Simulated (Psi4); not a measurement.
# C2H4O2 (acetic acid): HF/3-21G

Aim: the vertical electron affinity of C2H4O2 (acetic acid) at HF/3-21G, from 2 runs. 

Program for the calculation: Psi4 1.11.

2 further runs of the same task are left out: 2 set aside as unsound or not needed.

**1. Starting point**

C2H4O2 has 8 atoms, charge 0, and is taken as a singlet. SMILES: `CC(=O)O`. The shape is that of a PBE0-D4/def2-TZVP optimisation. This is one conformer, not always the lowest.

Bond lengths: C1–C2 1.495 Å, C2–O3 1.200 Å, C2–O4 1.346 Å, C1–H5 1.092 Å, C1–H6 1.092 Å, C1–H7 1.087 Å, O4–H8 0.968 Å. Angles: C1–C2–O3 126.0°, C1–C2–O4 111.6°, O3–C2–O4 122.4°, C2–C1–H5 109.8°, C2–C1–H6 109.8°, C2–C1–H7 109.6°, C2–O4–H8 106.4°, H5–C1–H6 107.3°, H5–C1–H7 110.2°, H6–C1–H7 110.2°.

**2. The energy at HF/3-21G**

Contents of input.json:

```json
{
 "schema_name": "qcschema_input",
 "schema_version": 1,
 "molecule": {
  "schema_name": "qcschema_molecule",
  "schema_version": 2,
  "symbols": ["C", "C", "O", "O", "H", "H", "H", "H"],
  "geometry": [-0.02740103, 1.75763427, -0.4512666, 0.55274489, -0.89648607, 0.32578878, 2.59516089, -1.70245427, 0.89270662, -1.5352135, -2.35063033, 0.32465495, -0.85680182, 1.76594906, -2.34004786, -1.4206961, 2.57191726, 0.83355819, 1.69508433, 2.87502933, -0.42896783, -1.00287765, -4.02114822, 0.8431958],
  "molecular_charge": 0,
  "molecular_multiplicity": 1,
  "fix_symmetry": "c1"
 },
 "driver": "energy",
 "model": {
  "method": "hf",
  "basis": "3-21G"
 },
 "keywords": {
  "reference": "rhf",
  "puream": true,
  "e_convergence": 1e-09,
  "d_convergence": 1e-08,
  "scf_type": "pk"
 }
}
```

Run with:

```sh
$ psi4 --qcschema input.json -n 1 --memory 1600MB
```

stdout, shortened:

```text
[...]
  Running in c1 symmetry.
[...]
  Nuclear repulsion =  121.695256611981378
[...]
  Multiplicity = 1
[...]
  Nalpha       = 16
  Nbeta        = 16
[...]
    Number of basis functions: 44
[...]
   @RHF iter   1:  -226.40550264056520   -6.64662e-01   1.18041e-02 ADIIS/DIIS
[...]
   @RHF iter  12:  -226.53283090231429   -3.97904e-12   8.54742e-09 DIIS
[...]
    Orbital Energies [Eh]
    ---------------------
    Doubly Occupied:
       1A    -20.505191     2A    -20.453375     3A    -11.338462
       4A    -11.186383     5A     -1.478940     6A     -1.371306
       7A     -1.030690     8A     -0.813986     9A     -0.688983
      10A     -0.680051    11A     -0.653491    12A     -0.572567
      13A     -0.562627    14A     -0.556649    15A     -0.467069
      16A     -0.443169
[...]
  @RHF Final Energy:  -226.53283090231429
   => Energetics <=
    Nuclear Repulsion Energy =            121.6952566119813781
    One-Electron Energy =                -550.8502947879482008
    Two-Electron Energy =                 202.6222072736525206
    Total Energy =                       -226.5328309023142879
[...]
 Multipole Moments:
 ------------------------------------------------------------------------------------
     Multipole            Electronic (a.u.)      Nuclear  (a.u.)        Total (a.u.)
 ------------------------------------------------------------------------------------
 L = 1.  Multiply by 2.5417464519 to convert [e a0] to [Debye]
 Dipole X            :          0.9437705           -1.5016879           -0.5579174
 Dipole Y            :         -3.0574395            3.2727274            0.2152879
 Dipole Z            :          0.9440562           -1.0977640           -0.1537078
 Magnitude           :                                                    0.6174519
[...]
```

The result, in JSON:

```text
{
 "driver": "energy",
 "model": {
  "method": "hf",
  "basis": "3-21G"
 },
 "success": true,
 "return_result": -226.5328309023143,
 "properties": {
  "calcinfo_nbasis": 44,
  "calcinfo_nmo": 44,
  "calcinfo_nalpha": 16,
  "calcinfo_nbeta": 16,
  "calcinfo_natom": 8,
  "nuclear_repulsion_energy": 121.69525661198138,
  "return_energy": -226.5328309023143,
  "scf_one_electron_energy": -550.8502947879482,
  "scf_two_electron_energy": 202.62220727365252,
  "scf_dipole_moment": [-0.5579173970452234, 0.2152878895207304, -0.15370780675616058],
  "scf_total_energy": -226.5328309023143,
  "scf_iterations": 12
 }
}
```

Run time: 1.7 s. Hardware: 1 thread of Intel Xeon Platinum 8488C (Sapphire Rapids), shared host; peak memory 0.18 GiB.

**3. The doublet anion, same level**

Contents of calc.dat:

```
memory 1.6 GB

molecule {
  -1 2
  C     -0.014500     0.930100    -0.238800
  C      0.292500    -0.474400     0.172400
  O      1.373300    -0.900900     0.472400
  O     -0.812400    -1.243900     0.171800
  H     -0.453400     0.934500    -1.238300
  H     -0.751800     1.361000     0.441100
  H      0.897000     1.521400    -0.227000
  H     -0.530700    -2.127900     0.446200
  symmetry c1
}

set {
  basis         3-21G
  reference     uhf
  puream        true
  e_convergence 1e-09
  d_convergence 1e-08
  scf_type      pk
  maxiter       200
}

energy_value, wavefunction = energy('hf', return_wfn=True)
```

Run with:

```sh
$ psi4 -i calc.dat -o calc.out -n 1
```

calc.out, shortened:

```text
[...]
  Running in c1 symmetry.
[...]
  Nuclear repulsion =  121.695256622274343
[...]
  Multiplicity = 2
[...]
  Nalpha       = 17
  Nbeta        = 16
[...]
    Number of basis functions: 44
[...]
   @UHF iter   1:  -226.23713355772287   -4.96293e-01   1.29895e-02 DIIS/ADIIS
[...]
   @UHF iter  16:  -226.38740617305962   -7.95808e-13   5.49652e-09 DIIS
[...]
   @S^2 Observed:                7.616334624E-01
[...]
    Orbital Energies [Eh]
    ---------------------
    Alpha Occupied:
       1A    -20.199218     2A    -20.073499     3A    -10.939104
       4A    -10.933989     5A     -1.162988     6A     -1.044662
       7A     -0.761289     8A     -0.537971     9A     -0.404211
      10A     -0.395066    11A     -0.380393    12A     -0.321750
      13A     -0.310430    14A     -0.260168    15A     -0.233590
      16A     -0.120672    17A      0.100930
    Alpha Virtual:
      18A      0.482721    19A      0.505825    20A      0.551008
      21A      0.557379    22A      0.687664    23A      0.841248
      24A      0.881266    25A      1.173150    26A      1.229714
[...]
  @UHF Final Energy:  -226.38740617305962
   => Energetics <=
    Nuclear Repulsion Energy =            121.6952566222743428
    One-Electron Energy =                -560.4874195669015080
    Two-Electron Energy =                 212.4047567715675768
    Total Energy =                       -226.3874061730596168
  UHF NO Occupations:
  HONO-2 :   15  A 1.9983085
  HONO-1 :   16  A 1.9977120
[...]
 Multipole Moments:
 ------------------------------------------------------------------------------------
     Multipole            Electronic (a.u.)      Nuclear  (a.u.)        Total (a.u.)
 ------------------------------------------------------------------------------------
 L = 1.  Multiply by 2.5417464519 to convert [e a0] to [Debye]
 Dipole X            :          0.8167393           -1.5016879           -0.6849486
 Dipole Y            :         -3.3037102            3.2727274           -0.0309828
 Dipole Z            :          0.9841145           -1.0977640           -0.1136495
 Magnitude           :                                                    0.6950041
[...]
```

Run time: 1.7 s. Hardware: 1 thread of Intel Xeon Platinum 8488C (Sapphire Rapids), shared host; peak memory 0.18 GiB.

**4. Outcome**

At HF/3-21G:

| quantity | value |
| --- | --- |
| singlet C2H4O2: total energy | -226.53283 Eh |
| singlet C2H4O2: dipole moment | 1.57 D |
| singlet C2H4O2: HOMO energy | -12.06 eV |
| singlet C2H4O2: LUMO energy | 5.09 eV |
| singlet C2H4O2: HOMO–LUMO gap | 17.15 eV |
| doublet anion: total energy | -226.38741 Eh |
| doublet anion: HOMO energy (highest over α and β) | 2.75 eV |
| doublet anion: LUMO energy (lowest over α and β) | 13.14 eV |
| doublet anion: ⟨S²⟩ | 0.762 |
| vertical electron affinity (to the doublet anion) | -3.957 eV |

The anion lies 3.96 eV (382 kJ/mol) above the neutral: the electron isn't bound at this level, and such a value depends on the basis. Without diffuse functions anions come out too high. Hartree–Fock misses the correlation that binds many anions. The HOMO (doublet anion) lies at positive energy, 2.75 eV: the electron is unbound at this level or held by a compact basis; values depend on the basis.
